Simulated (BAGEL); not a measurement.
# PBE0/6-31G(d) (density fitting with cc-pvqz-jkfit, spherical functions) run of C4H10S (2-methyl-2-propanethiol)

Aim: the energy change on altering one bond length of C4H10S (2-methyl-2-propanethiol) at PBE0/6-31G* (density fitting with cc-pvqz-jkfit, spherical functions), from 2 runs. 

The results are computed with BAGEL 1.2.2.

3 further runs of the same task are left out: 3 set aside as unsound or not needed. Runs told in other sessions of the task aren't counted.

## Step 1: The structure to begin with

The species is C4H10S (15 atoms), meant as a singlet with charge 0. As SMILES, `CC(C)(C)S`. Geometry: relaxed at PBE0-D4/def2-TZVP. This is one conformer, not always the lowest.

Bond lengths: C1–C2 1.521 Å, C2–C3 1.524 Å, C2–C4 1.521 Å, C2–S5 1.836 Å, C1–H6 1.091 Å, C1–H7 1.093 Å, C1–H8 1.095 Å, C3–H9 1.092 Å, C3–H10 1.092 Å, C3–H11 1.093 Å, C4–H12 1.095 Å, C4–H13 1.091 Å, C4–H14 1.093 Å, S5–H15 1.343 Å. Some angles: C1–C2–C3 110.4°, C1–C2–C4 110.7°, C1–C2–S5 110.1°, C3–C2–C4 110.4°, C3–C2–S5 105.1°, C4–C2–S5 110.1°, C2–C1–H6 111.0°, C2–C1–H7 111.2°, C2–C1–H8 110.0°, C2–C3–H9 111.2°.

## Step 2: The energy at PBE0/6-31G(d) (density fitting with cc-pvqz-jkfit, spherical functions)

File input.json:

```json
{ "bagel" : [

{
  "title" : "molecule",
  "basis" : "6-31gs.json",
  "df_basis" : "cc-pvqz-jkfit",
  "angstrom" : "true",
  "geometry" : [
    { "atom" : "C", "xyz" : [      -1.294560,       0.271770,       0.558460 ] },
    { "atom" : "C", "xyz" : [       0.117550,       0.180400,      -0.000410 ] },
    { "atom" : "C", "xyz" : [       1.065180,      -0.394480,       1.045110 ] },
    { "atom" : "C", "xyz" : [       0.142770,      -0.669650,      -1.261950 ] },
    { "atom" : "S", "xyz" : [       0.763880,       1.861190,      -0.359340 ] },
    { "atom" : "H", "xyz" : [      -1.320920,       0.889740,       1.457310 ] },
    { "atom" : "H", "xyz" : [      -1.980960,       0.705210,      -0.172720 ] },
    { "atom" : "H", "xyz" : [      -1.662210,      -0.728010,       0.812930 ] },
    { "atom" : "H", "xyz" : [       1.069950,       0.214040,       1.952100 ] },
    { "atom" : "H", "xyz" : [       2.086870,      -0.453240,       0.663460 ] },
    { "atom" : "H", "xyz" : [       0.743520,      -1.404280,       1.314200 ] },
    { "atom" : "H", "xyz" : [      -0.201170,      -1.684750,      -1.036700 ] },
    { "atom" : "H", "xyz" : [       1.151250,      -0.729060,      -1.674200 ] },
    { "atom" : "H", "xyz" : [      -0.514930,      -0.255640,      -2.029860 ] },
    { "atom" : "H", "xyz" : [      -0.166220,       2.196760,      -1.268390 ] }
  ]
},

{
  "title" : "ks",
  "xc_func" : "pbe0"
},

{
  "title" : "print",
  "file" : "orbitals.molden",
  "orbitals" : "true"
}

]}
```

The basis set 6-31G* is read from a file made from the Basis Set Exchange's data (not shown).

Started as:

```sh
$ BAGEL_NUM_THREADS=1 BAGEL input.json > input.out
```

The log of the run:

```text
* using 1 threads per process

  ===============================================================
  ===============================================================

  *** Geometry ***

  { "atom" : "C", "xyz" : [     -2.446364,      0.513571,      1.055336 ] },
  { "atom" : "C", "xyz" : [      0.222137,      0.340907,     -0.000775 ] },
  { "atom" : "C", "xyz" : [      2.012898,     -0.745459,      1.974972 ] },
  { "atom" : "C", "xyz" : [      0.269796,     -1.265455,     -2.384740 ] },
  { "atom" : "S", "xyz" : [      1.443524,      3.517139,     -0.679054 ] },
  { "atom" : "H", "xyz" : [     -2.496177,      1.681365,      2.753917 ] },
  { "atom" : "H", "xyz" : [     -3.743472,      1.332654,     -0.326393 ] },
  { "atom" : "H", "xyz" : [     -3.141122,     -1.375740,      1.536215 ] },
  { "atom" : "H", "xyz" : [      2.021912,      0.404477,      3.688934 ] },
  { "atom" : "H", "xyz" : [      3.943613,     -0.856499,      1.253758 ] },
  { "atom" : "H", "xyz" : [      1.405049,     -2.653705,      2.483478 ] },
  { "atom" : "H", "xyz" : [     -0.380156,     -3.183716,     -1.959079 ] },
  { "atom" : "H", "xyz" : [      2.175547,     -1.377724,     -3.163779 ] },
  { "atom" : "H", "xyz" : [     -0.973077,     -0.483090,     -3.835879 ] },
  { "atom" : "H", "xyz" : [     -0.314110,      4.151275,     -2.396910 ] },

  Number of auxiliary basis functions:     1082

  Since a DF basis is specified, we compute 2- and 3-index integrals:
    o Being stored without compression. Storage requirement is 0.076 GB

  Number of basis functions:       94
  Number of electrons      :       50

    * METHOD: MOLECULE                             2.23

  *** Kohn-Sham DFT ***

    * Removing 32271 points whose weight is below 1.00e-10
    * Grid points: 191319

  === Nuclear Repulsion ===
   245.9405914880

       - DIIS with orbital gradients will be used.

  === KS iteration (pbe0 / 6-31gs.json) ===
      0       -483.95437126          0.13443259           1.24
      1       -426.15172217          0.16758035           1.17
      2       -456.94274135          0.13840427           1.17
      3       -532.64341898          0.13067575           1.17
      4       -547.59983027          0.07314196           1.18
      5       -548.79616853          0.06795499           1.15
      6       -553.05792575          0.04596556           1.16
      7       -555.99650750          0.01703480           1.15
      8       -556.24377676          0.00757239           1.18
      9       -556.27663563          0.00271079           1.17
     10       -556.28075348          0.00074997           1.16
     11       -556.28129397          0.00009622           1.17
     12       -556.28130136          0.00002218           1.18
     13       -556.28130167          0.00000780           1.15
     14       -556.28130172          0.00000152           1.17
     15       -556.28130172          0.00000039           1.18
     16       -556.28130172          0.00000012           1.16
     17       -556.28130172          0.00000010           1.19
     18       -556.28130172          0.00000002           1.18
     19       -556.28130172          0.00000000           1.19
    * SCF iteration converged.

    * Permanent dipole moment:
           (    0.459323,     0.561414,     0.072623) a.u.

    * METHOD: KS                                  25.60

    * METHOD: PRINT                                0.02

  ===============================================================
```

It took 28 s on 1 thread of Intel Xeon Platinum 8259CL at 2.50GHz (Skylake/Cascade Lake), shared host; peak memory 0.84 GiB.

## Step 3: The distorted shape at the same level

File input.json:

```json
{ "bagel": [

{
  "title": "molecule",
  "basis": "6-31gs.json",
  "df_basis": "cc-pvqz-jkfit",
  "angstrom": true,
  "geometry": [
    { "atom": "C", "xyz": [   -1.805367,    0.301148,    0.749271 ] },
    { "atom": "C", "xyz": [   -0.393257,    0.209778,    0.190401 ] },
    { "atom": "C", "xyz": [    0.554373,   -0.365102,    1.235921 ] },
    { "atom": "C", "xyz": [   -0.368037,   -0.640272,   -1.071139 ] },
    { "atom": "S", "xyz": [    0.253073,    1.890568,   -0.168529 ] },
    { "atom": "H", "xyz": [   -1.831727,    0.919118,    1.648121 ] },
    { "atom": "H", "xyz": [   -2.491767,    0.734588,    0.018091 ] },
    { "atom": "H", "xyz": [   -2.173017,   -0.698632,    1.003741 ] },
    { "atom": "H", "xyz": [    0.559143,    0.243418,    2.142911 ] },
    { "atom": "H", "xyz": [    2.086870,   -0.453240,    0.663460 ] },
    { "atom": "H", "xyz": [    0.232713,   -1.374902,    1.505011 ] },
    { "atom": "H", "xyz": [   -0.711977,   -1.655372,   -0.845889 ] },
    { "atom": "H", "xyz": [    0.640443,   -0.699682,   -1.483389 ] },
    { "atom": "H", "xyz": [   -1.025737,   -0.226262,   -1.839049 ] },
    { "atom": "H", "xyz": [   -0.677027,    2.226138,   -1.077579 ] }
  ]
},
{ "title": "ks", "xc_func": "pbe0" },
{ "title": "print", "file": "orbitals.molden", "orbitals": true }

]}
```

The basis set 6-31G* is read from a file made from the Basis Set Exchange's data (not shown).

Started as:

```sh
$ BAGEL_NUM_THREADS=1 BAGEL input.json > input.out
```

The log of the run:

```text
* using 1 threads per process

  ===============================================================
  ===============================================================

  *** Geometry ***

  { "atom" : "C", "xyz" : [     -3.411649,      0.569087,      1.415917 ] },
  { "atom" : "C", "xyz" : [     -0.743148,      0.396423,      0.359806 ] },
  { "atom" : "C", "xyz" : [      1.047613,     -0.689943,      2.335552 ] },
  { "atom" : "C", "xyz" : [     -0.695489,     -1.209939,     -2.024159 ] },
  { "atom" : "S", "xyz" : [      0.478239,      3.572656,     -0.318474 ] },
  { "atom" : "H", "xyz" : [     -3.461462,      1.736881,      3.114497 ] },
  { "atom" : "H", "xyz" : [     -4.708757,      1.388170,      0.034187 ] },
  { "atom" : "H", "xyz" : [     -4.106407,     -1.320223,      1.896796 ] },
  { "atom" : "H", "xyz" : [      1.056627,      0.459993,      4.049515 ] },
  { "atom" : "H", "xyz" : [      3.943613,     -0.856499,      1.253758 ] },
  { "atom" : "H", "xyz" : [      0.439764,     -2.598188,      2.844059 ] },
  { "atom" : "H", "xyz" : [     -1.345442,     -3.128200,     -1.598499 ] },
  { "atom" : "H", "xyz" : [      1.210262,     -1.322207,     -2.803199 ] },
  { "atom" : "H", "xyz" : [     -1.938362,     -0.427573,     -3.475299 ] },
  { "atom" : "H", "xyz" : [     -1.279396,      4.206791,     -2.036329 ] },

  Number of auxiliary basis functions:     1082

  Since a DF basis is specified, we compute 2- and 3-index integrals:
    o Being stored without compression. Storage requirement is 0.076 GB

  Number of basis functions:       94
  Number of electrons      :       50

    * METHOD: MOLECULE                             2.52

  *** Kohn-Sham DFT ***

    * Removing 31630 points whose weight is below 1.00e-10
    * Grid points: 191960

  === Nuclear Repulsion ===
   244.0745246152

       - DIIS with orbital gradients will be used.

  === KS iteration (pbe0 / 6-31gs.json) ===
      0       -484.14482632          0.13339017           1.29
      1       -426.64797602          0.16423171           1.18
      2       -457.76114516          0.13795364           1.19
      3       -533.13749564          0.13444297           1.21
      4       -549.64508169          0.06548705           1.20
      5       -551.48908383          0.05612083           1.19
      6       -553.68681023          0.04044718           1.19
      7       -555.78336663          0.02101569           1.19
      8       -556.05712377          0.01373673           1.20
      9       -556.19827442          0.00310412           1.18
     10       -556.20494294          0.00101354           1.19
     11       -556.20554795          0.00036280           1.19
     12       -556.20563252          0.00010104           1.18
     13       -556.20563907          0.00003254           1.18
     14       -556.20563967          0.00000607           1.20
     15       -556.20563970          0.00000128           1.18
     16       -556.20563970          0.00000052           1.18
     17       -556.20563970          0.00000012           1.18
     18       -556.20563970          0.00000004           1.18
     19       -556.20563970          0.00000002           1.19
     20       -556.20563970          0.00000001           1.18
    * SCF iteration converged.

    * Permanent dipole moment:
           (    0.680729,     0.519263,     0.038998) a.u.

    * METHOD: KS                                  27.18

    * METHOD: PRINT                                0.02

  ===============================================================
```

Wall time 30 s (1 thread of Intel Xeon Platinum 8259CL at 2.50GHz (Skylake/Cascade Lake), shared host); peak memory 0.85 GiB.

## Step 4: Summary of results

At PBE0/6-31G* (density fitting with cc-pvqz-jkfit, spherical functions):

```
                                                          quantity          value
                                         first shape: total energy  -556.28130 Eh
                                        first shape: dipole moment         1.85 D
                                          first shape: HOMO energy       -6.57 eV
                                          first shape: LUMO energy        0.98 eV
                                        first shape: HOMO–LUMO gap        7.55 eV
                                     distorted shape: total energy  -556.20564 Eh
                                    distorted shape: dipole moment         2.18 D
                                      distorted shape: HOMO energy       -6.59 eV
                                      distorted shape: LUMO energy        0.18 eV
                                    distorted shape: HOMO–LUMO gap        6.78 eV
energy change with the C3–H10 bond stretched from 1.092 to 1.638 Å       2.059 eV
```

With the C3–H10 bond stretched from 1.092 to 1.638 Å the energy rises by 2.06 eV (199 kJ/mol). The first shape isn't relaxed at this level, so the change isn't measured from a minimum.
